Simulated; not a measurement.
Species: SiH$_{4}$, charge 0, multiplicity 3. 
Structure (B3LYP-D3(BJ)/def2-TZVP minimum search):
```
Si
H 1 1.5497
H 1 1.5497 2 85.01
H 1 1.5497 2 85.01 3 -147.14
H 1 1.5497 2 145.69 3 -73.57
```
Charge 0, spin multiplicity 3.

Basis-set convergence of Hartree-Fock and CCSD(T) correlation energies (hartree) with the program. Frozen core in correlated methods unless marked; unrestricted references for open shells; no spin-orbit coupling. Non-relativistic.

```csv
basis,functions,E(HF),"E(corr, CCSD(T))"
cc-pV(D+d)Z,43,-291.07798,-0.14949
cc-pV(T+d)Z,95,-291.09151,-0.17645
cc-pV(Q+d)Z,184,?,?
```

Q: Some entries are withheld; supply them.

A: 
- cc-pV(Q+d)Z, E(HF): -291.09532
- cc-pV(Q+d)Z, E(corr, CCSD(T)): -0.18458
